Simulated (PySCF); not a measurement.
**Highest orbital energy against ionisation energy along the noble gases**

Calculated with PySCF 2.14, no spin-orbit coupling. Each cell gives −ε(HOMO) / ΔSCF in eV; NIST values include spin-orbit coupling, (s) semi-empirical, (t) theoretical.

| species | UHF | LDA | PBE | PBE0 | r2SCAN | NIST (lowest levels) |
| --- | --- | --- | --- | --- | --- | --- |
| He (aug-cc-pVDZ, non-relativistic) | 24.956 / 23.438 | 15.494 / 24.284 | 15.725 / 24.443 | 18.194 / 24.430 | 16.515 / 24.599 | 24.587 |
| Ne (aug-cc-pVDZ, non-relativistic) | 23.212 / 19.850 | 13.557 / 22.269 | 13.364 / 21.749 | 16.033 / 21.570 | 14.039 / 21.629 | 21.565 |
| Ar (aug-cc-pV(D+d)Z, non-relativistic) | 16.116 / 14.674 | 10.399 / 16.045 | 10.293 / 15.776 | 11.998 / 15.799 | 10.761 / 15.877 | 15.760 |
| Kr (aug-cc-pVDZ-PP with ECP10MDF, ECP) | 14.260 / 13.151 | 9.359 / 14.338 | 9.232 / 14.061 | 10.732 / 14.120 | 9.650 / 14.213 | 14.000 |
| Xe (aug-cc-pVDZ-PP with ECP28MDF, ECP) | 12.442 / 11.592 | 8.377 / 12.686 | 8.235 / 12.411 | 9.531 / 12.484 | 8.606 / 12.533 | 12.130 |
| Rn (aug-cc-pVDZ-PP with ECP60MDF, ECP) | 11.654 / 10.891 | 7.926 / 12.011 | 7.754 / 11.710 | 8.963 / 11.771 | 8.100 / 11.787 | 10.748 |

Problem. How far is −ε(HOMO) from ΔSCF on average for each method, and why?

Solution. UHF 1.51 eV; LDA -6.09 eV; PBE -5.92 eV; PBE0 -4.12 eV; r2SCAN -5.49 eV. Hartree-Fock orbital energies lack relaxation and so exceed the ΔSCF value; semilocal functionals have convex E(N) from self-interaction, so their HOMO lies far too high; exact exchange moves hybrids part of the way back.

Timing: 5 of the runs behind this (PySCF) took 0.06 to 0.56 s of wall time each (median 0.22 s), on one thread of Arm Neoverse N1 or Arm Neoverse V1. The hosts were shared with other jobs, which can slow a run. Work shared with other runs, such as the integrals, isn't counted.
